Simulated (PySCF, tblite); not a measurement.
# C5H10: changes of charge, electronic excitations, EPR parameters, part 4 of 4

tblite 0.8.0 and PySCF 2.14.0. Atoms count from 0. The steps go on from the part before.

## 29. Single point (C₅H₁₀): B97-2/def2-TZVPP

Geometry: PBE0-D3(BJ)/def2-SVP, that of another charge or spin state.

The job: settings as JSON, then the geometry in Å.

```
{"job": {"kind": "sp", "xc": "B97-2", "basis": "def2-TZVPP", "grid": 2}, "charge": 0, "multiplicity": 1}
C      2.568030    -0.396675     0.228524
C      1.267177    -0.379989    -0.418055
C      0.046716    -0.120222     0.238856
C     -1.246453    -0.082906    -0.422394
C     -2.318310     0.798417     0.203596
H      3.063817    -1.368131     0.020571
H      3.240127     0.326214    -0.279319
H      2.545570    -0.200612     1.307280
H      1.225738    -0.578534    -1.498488
H      0.077460     0.025160     1.328691
H     -1.573816    -1.156592    -0.312961
H     -1.145774     0.043244    -1.513911
H     -3.285787     0.614969    -0.280615
H     -2.431363     0.604079     1.279941
H     -2.065404     1.860286     0.066959
```

The program printed:

```text
coarse grid: 11632 points
cycle   1  E = -196.4964237572  dE =  2.192e-01  |g| = 4.066e-01  |ddm| = 2.654e+00
cycle   2  E = -196.4866816331  dE =  9.742e-03  |g| = 4.588e-01  |ddm| = 7.574e-01
cycle   3  E = -196.5434303637  dE = -5.675e-02  |g| = 2.342e-02  |ddm| = 4.286e-01
cycle   4  E = -196.5434306626  dE = -2.989e-07  |g| = 2.302e-02  |ddm| = 3.703e-02
cycle   5  E = -196.5435542956  dE = -1.236e-04  |g| = 8.446e-03  |ddm| = 1.988e-02
cycle   6  E = -196.5435722465  dE = -1.795e-05  |g| = 1.224e-03  |ddm| = 6.259e-03
cycle   7  E = -196.5435725686  dE = -3.221e-07  |g| = 3.450e-04  |ddm| = 1.046e-03
final grid: 109760 points
cycle   8  E = -196.5263551129  dE = -9.927e-05  |g| = 1.696e-03  |ddm| = 1.089e-01
cycle   9  E = -196.5263553485  dE = -2.356e-07  |g| = 1.274e-03  |ddm| = 5.965e-03
cycle  10  E = -196.5263556743  dE = -3.258e-07  |g| = 5.297e-04  |ddm| = 1.146e-03
cycle  11  E = -196.5263557171  dE = -4.277e-08  |g| = 3.287e-04  |ddm| = 5.386e-04
cycle  12  E = -196.5263557454  dE = -2.825e-08  |g| = 2.717e-05  |ddm| = 2.187e-04
cycle  13  E = -196.5263557455  dE = -1.891e-10  |g| = 5.905e-06  |ddm| = 3.037e-05
converged SCF energy = -196.5263557455
```

Wall time 17 s (1 thread of Intel Xeon Platinum 8488C, shared host); peak memory 1 GiB.

## 30. Single point (C₅H₁₀+ (doublet), C[CH][CH+]CC): B97-2/def2-TZVPP

Geometry: PBE0-D3(BJ)/def2-SVP.

Settings changed since step 29:

```diff
@@ -1,2 +1,2 @@
-{"job": {"kind": "sp", "xc": "B97-2", "basis": "def2-TZVPP", "grid": 2}, "charge": 0, "multiplicity": 1}
+{"job": {"kind": "sp", "xc": "B97-2", "basis": "def2-TZVPP", "grid": 2}, "charge": 1, "multiplicity": 2}
 C      2.568030    -0.396675     0.228524
```

The program printed:

```text
final grid: 109760 points
cycle   1  E = -196.1501618969  dE =  2.661e-02  |g| = 3.534e-01  |ddm| = 5.932e-01
cycle   2  E = -196.1036759287  dE =  4.649e-02  |g| = 4.544e-01  |ddm| = 5.743e-01
cycle   3  E = -196.2221070201  dE = -1.184e-01  |g| = 2.642e-02  |ddm| = 3.398e-01
cycle   4  E = -196.2223875625  dE = -2.805e-04  |g| = 1.662e-02  |ddm| = 2.791e-02
cycle   5  E = -196.2225306084  dE = -1.430e-04  |g| = 2.674e-03  |ddm| = 1.277e-02
cycle   6  E = -196.2225364119  dE = -5.803e-06  |g| = 1.401e-03  |ddm| = 3.557e-03
cycle   7  E = -196.2225378089  dE = -1.397e-06  |g| = 5.507e-04  |ddm| = 1.578e-03
cycle   8  E = -196.2225380135  dE = -2.047e-07  |g| = 1.659e-04  |ddm| = 6.547e-04
cycle   9  E = -196.2225380320  dE = -1.849e-08  |g| = 7.755e-05  |ddm| = 2.298e-04
cycle  10  E = -196.2225380352  dE = -3.200e-09  |g| = 2.713e-05  |ddm| = 7.486e-05
converged SCF energy = -196.2225380352
```

Wall time 28 s (1 thread of Intel Xeon Platinum 8488C, shared host); peak memory 1.2 GiB.

## 31. Changes of charge: B97-2/def2-TZVPP

This step combines the energies above: geometries from PBE0-D3(BJ)/def2-SVP, zero-point and thermal terms from PBE0-D3(BJ)/def2-SVP.

The job: settings as JSON, then the geometry in Å.

```
{"job": {"kind": "rx", "dirs": [1], "geom": {"xc": "PBE0", "basis": "def2-SVP", "d3": "d3bj", "grid": 1}, "hess": 1, "level": {"xc": "B97-2", "basis": "def2-TZVPP"}}, "charge": 0, "multiplicity": 1}
C      2.546691    -0.303946     0.229077
C      1.192279    -0.275601    -0.397768
C      0.031366    -0.356724     0.259136
C     -1.326155    -0.316619    -0.369251
C     -2.169781     0.862297     0.107602
H      3.146990    -1.147805    -0.151229
H      3.115486     0.612050    -0.004239
H      2.485420    -0.396688     1.323676
H      1.163045    -0.182711    -1.492341
H      0.054060    -0.444225     1.355086
H     -1.861002    -1.255746    -0.136660
H     -1.221792    -0.286623    -1.466642
H     -3.172778     0.848214    -0.345850
H     -2.298590     0.844693     1.201768
H     -1.691633     1.819323    -0.152406
```

Output (the driver's rows laid out field by field):

```text
ionisation and electron attachment, B97-2/def2-TZVPP // PBE0-D3(BJ)/def2-SVP

row 1
  change                  oxidation
  charge                  1
  multiplicity            2
  vertical_ev             8.8908
  vertical_s2             0.752
  formula                 C5H10
  smiles                  C[CH][CH+]CC
  kept                    yes
  pieces                  1
  point_group             C1
  adiabatic_electronic_ev 8.6535
  adiabatic_ev            8.562
  free_energy_ev          8.5269
  s2                      0.753
  bonds_moved             1 2 1.336 1.41; 2 3 1.496 1.453; 0 1 1.493 1.453; 3 10 1.105 1.128
  spin_on                 1 C 0.427; 2 C 0.379
  charge_moved            2 C 0.217; 1 C 0.217; 10 H 0.093
  vertical_back_ev        8.2673
  relaxation_parent_ev    0.3862
  relaxation_ion_ev       0.2373
  reorganisation_ev       0.6235
```

Run time: 88 s. Hardware: 1 thread of Intel Xeon Platinum 8488C, shared host; peak memory 1.2 GiB.

Energy taken up on oxidation, or given off on reduction (eV; adiabatic with zero-point energy):

```
                    change       product  vertical  adiabatic  free energy  reorganisation  ⟨S²⟩
oxidation (multiplicity 2)  C[CH][CH+]CC      8.89       8.56         8.53            0.62  0.75
```

On oxidation to multiplicity 2 charge changes most on C2 (+0.22 e), C1 (+0.22 e), H10 (+0.09 e); the spin sits on C1 (0.43), C2 (0.38); the bond C1–C2 goes from 1.336 to 1.410 Å.

## 32. Outcome

What follows sums up all 4 parts.

| quantity | value |
| --- | --- |
| strongest single infrared mode (GFN2-xTB) | 3055 cm⁻¹, 169 km/mol |
| zero-point energy (GFN2-xTB) | 84.4 kcal/mol |
| point group | C1 |
| rotational constants (main isotopes) | 17.21, 2.09, 2.04 GHz |
| ionisation energy (wB97X-D3(BJ)/ma-def2-TZVP) | vertical 9.10 eV, adiabatic 8.78 eV |
| lowest singlet (B3LYP/def2-SVPD) | 6.51 eV (191 nm), f = 0.049 |
| brightest single state of those computed | state 4, 7.13 eV, f = 0.281 |
| ionisation energy (BP86-D3(BJ)/def2-TZVPP) | vertical 8.97 eV, adiabatic 8.62 eV |
| ionisation energy (B97-2/def2-TZVPP) | vertical 8.89 eV, adiabatic 8.56 eV |

In words: No mode is imaginary among the 39: a minimum at this level. The strongest single mode, at 3055 cm⁻¹, moves mainly H8 and H9. GFN2-xTB is a fitted tight-binding method: band positions and strengths are rough. Its intensities can rank the bands wrongly. The optimisation took 3 steps and gained 0.049 eV; among the close pairs (by a distance rule), C2–H9 changed most, from 1.083 to 1.100 Å (PBE0/def2-SVP). At wB97X-D3(BJ)/ma-def2-TZVP, relaxation with the zero-point term after oxidation moves the energy taken up from 9.10 eV (vertical) to 8.78 eV (adiabatic, with zero-point energy). The first singlet state (HOMO→LUMO+1 0.78, HOMO→LUMO 0.20) lies at 6.51 eV and is weak; of the 6 states computed, the strongest absorption comes from state 4 at 7.13 eV. States above −ε(HOMO) lie where TDDFT describes them poorly and they hang on the basis; the brightest is among them.
